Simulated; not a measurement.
The same path of C$_{4}$H$_{7}$NO (13 atoms, charge 0, multiplicity 1) was run 3 times with different band settings. Lost on the way: C1–H8. Made: N3–H8.

All numbers below come from an electronic-structure code, RKS PBE-D4/6-31G.

Relaxed end points:

```xyz
13
Properties=species:S:1:pos:R:3
C -1.382 -0.837 1.467
C -0.396 -0.364 0.459
N 0.532 -1.065 -0.114
C 1.267 -0.143 -1.043
C 0.570 1.246 -0.900
O -0.511 1.004 0.114
H -1.236 -1.910 1.646
H -2.412 -0.657 1.115
H -1.259 -0.287 2.416
H 2.332 -0.112 -0.754
H 1.208 -0.541 -2.070
H 0.081 1.596 -1.822
H 1.225 2.035 -0.500
```

```xyz
13
Properties=species:S:1:pos:R:3
C -1.365 -0.524 1.768
C -0.577 -0.165 0.733
N -0.081 -0.929 -0.332
C 0.977 -0.215 -1.052
C 0.550 1.237 -0.763
O -0.096 1.159 0.571
H -1.675 -1.559 1.909
H -0.157 -1.939 -0.333
H -1.709 0.226 2.476
H 1.993 -0.422 -0.652
H 0.966 -0.446 -2.129
H -0.191 1.594 -1.500
H 1.384 1.947 -0.681
```

Common settings: climbing image yes; spring 5.0 eV/Å²; optimiser quadratic models (default); start path through a guess of the saddle point; end points relaxed.

| run | movable images | force threshold | iteration limit |
| --- | --- | --- | --- |
| 1 | 9 | 0.05 eV/Å | 32 |
| 2 | 3 | 0.05 eV/Å | 60 |
| 3 | 9 | 0.5 eV/Å | 32 |

What does each run give, and how far can it be trusted?

Run 1: converged after 19 iterations, highest image 3.059 eV above the first end. The profile has 2 maxima (images 2, 7) with wells between them (image 4): this band takes more than one step, which may be the mechanism or a detour left from its start path. Neighbouring images differ by up to 2.4 eV, so the band resolves the path poorly. A vibrational analysis at the climbing image gives one clearly imaginary mode, 1732i cm⁻¹: a first-order saddle point.
Run 2: converged after 31 iterations, highest image 3.059 eV above the first end. Neighbouring images differ by up to 3.0 eV, so the band resolves the path poorly. Another band between the same ends (9 images) ends at a top of the same energy, where a vibrational analysis finds 1 clearly imaginary mode. So few images can step over the top or miss a turn of the path.
Run 3: converged after 15 iterations, highest image 3.064 eV above the first end. The threshold of 0.5 eV/Å is loose, so the images may lie well off the minimum-energy path. The profile has 2 maxima (images 2, 7) with wells between them (image 4): this band takes more than one step, which may be the mechanism or a detour left from its start path. Neighbouring images differ by up to 2.3 eV, so the band resolves the path poorly. The order of the stationary point at the top wasn't checked.
The orbitals stay closed-shell, which can raise the energy where a bond breaks towards radicals; this wasn't checked here. Limits of this set-up: no polarisation functions.

Wall time of the runs: PBE-D4/6-31G relaxation (2 runs, 13 atoms), 28 to 64 s each; PBE-D4/6-31G vibrational analysis, 3 min; PBE-D4/6-31G path search (3 runs, 13 atoms), 4.9 to 9 min each. They ran on one thread of Arm Neoverse V2. Launch command: `dft run input.yaml --threads 1 --pin off --max-ram 2048MiB --backend cpu --events-out ev --progress --plain --runs-dir out`. This isn't a like-for-like benchmark. The hosts were shared, and the program was a development build.
